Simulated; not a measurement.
Job for the program: U-B3LYP/def2-TZVPP on CH3 (SMILES [CH3]), 2S+1 = 2.

Input:
```yaml
crystal:
  periodic: [false, false, false]
  atoms:
    - {symbol: C, position_ang: [-0.00000000, -0.00000000, -0.00000000]}
    - {symbol: H, position_ang: [1.06914183, -0.14558749, -0.00231834]}
    - {symbol: H, position_ang: [-0.66064567, -0.85310733, 0.00453146]}
    - {symbol: H, position_ang: [-0.40849616, 0.99869481, -0.00221313]}
basis:
  gaussian:
    orbitals: def2-TZVPP
hamiltonian:
  xc: {name: B3LYP}
magnetization: {spin_polarized: true, initial_magnetization: 1}
accuracy: high
relax: {f_tol: 0.0005, max_steps: 60}
output: {forces: true}
```

Output:

```
WARN dft: RAYON_NUM_THREADS=1 ignored (pool sized by the plan → 1); use --threads N
Functional definition: B3LYP
integrals: 0.06 GiB planned
1308 factors; integrals over basis functions are off by at most 1.9e-9 eV
mean field: 0.25 GiB planned
mean field evaluation 1: about -1081.5145 eV, gradient 2.6e1 eV
mean field evaluation 2: about -1081.0988 eV, gradient 2.6e1 eV
mean field evaluation 4: about -1084.6435 eV, gradient 9.4e-2 eV
mean field evaluation 8: about -1084.6431 eV, gradient 3.5e-4 eV
mean field evaluation 16: about -1084.6431 eV, gradient 8.5e-9 eV
mean field -1084.64305064 eV, -39.8598969137 hartree, gradient 8.5e-9 eV, S^2 0.753625; 0 other end points of the search recorded, 0 dependent functions left out
the calculation of the forces begins
reference -1084.64308043 eV, -39.8598980084 hartree; 5, 4 occupied and 68, 69 virtual orbitals, 1308 factors
relax step   1: F+E_penalty+E_count = -1084.64305064 eV  Δ(F+E_penalty+E_count) = +0.000e0 eV  max|allowed force component| = 3.027e-2 eV/Å  Δτ_max = 0.0000 Å  (26 SCF iters, accepted)
these checks for a lower state are left out or cut short: starts, cluster_reference, orbital_swaps, neighbouring_geometries, increment
integrals: 0.06 GiB planned
1308 factors; integrals over basis functions are off by at most 1.9e-9 eV
mean field: 0.24 GiB planned
mean field -1084.64308711 eV, -39.8598982539 hartree, gradient 1.5e-8 eV, S^2 0.753619; 0 other end points of the search recorded, 0 dependent functions left out
the calculation of the forces begins
reference -1084.64311690 eV, -39.8598993485 hartree; 5, 4 occupied and 68, 69 virtual orbitals, 1308 factors
relax step   2: F+E_penalty+E_count = -1084.64308711 eV  Δ(F+E_penalty+E_count) = -3.647e-5 eV  max|allowed force component| = 7.885e-3 eV/Å  Δτ_max = 0.0006 Å  (24 SCF iters, accepted)
these checks for a lower state are left out or cut short: starts, cluster_reference, orbital_swaps, neighbouring_geometries, increment
integrals: 0.06 GiB planned
1308 factors; integrals over basis functions are off by at most 1.9e-9 eV
mean field: 0.24 GiB planned
mean field -1084.64308976 eV, -39.8598983512 hartree, gradient 1.1e-8 eV, S^2 0.753617; 0 other end points of the search recorded, 0 dependent functions left out
the calculation of the forces begins
reference -1084.64311954 eV, -39.8598994458 hartree; 5, 4 occupied and 68, 69 virtual orbitals, 1308 factors
relax step   3: F+E_penalty+E_count = -1084.64308976 eV  Δ(F+E_penalty+E_count) = -2.648e-6 eV  max|allowed force component| = 1.144e-5 eV/Å  Δτ_max = 0.0002 Å  (22 SCF iters, accepted)
integrals: 0.06 GiB planned
1308 factors; integrals over basis functions are off by at most 1.9e-9 eV
mean field: 0.24 GiB planned
mean field evaluation 32: about -1084.6436 eV, gradient 1.1e-2 eV
mean field -1084.64308976 eV, -39.8598983512 hartree, gradient 1.1e-8 eV, S^2 0.753617; 1 other end points of the search recorded, 0 dependent functions left out
the calculation of the forces begins
reference -1084.64311954 eV, -39.8598994458 hartree; 5, 4 occupied and 68, 69 virtual orbitals, 1308 factors
Total energy: -1084.64311954 eV, -39.8598994458 hartree
Atom 0 at     0.000000    -0.000000     0.000000 Å, force     0.000000    -0.000000    -0.000000 eV/Å
Atom 1 at     1.068296    -0.145472    -0.002317 Å, force     0.000011    -0.000002    -0.000000 eV/Å
Atom 2 at    -0.660123    -0.852433     0.004528 Å, force    -0.000007    -0.000009     0.000000 eV/Å
Atom 3 at    -0.408173     0.997905    -0.002211 Å, force    -0.000004     0.000011    -0.000000 eV/Å
Dipole moment:     0.000000    -0.000000    -0.000000 e Å
```

The calculation finished and met its thresholds.

Cost: roughly 16 core-seconds.
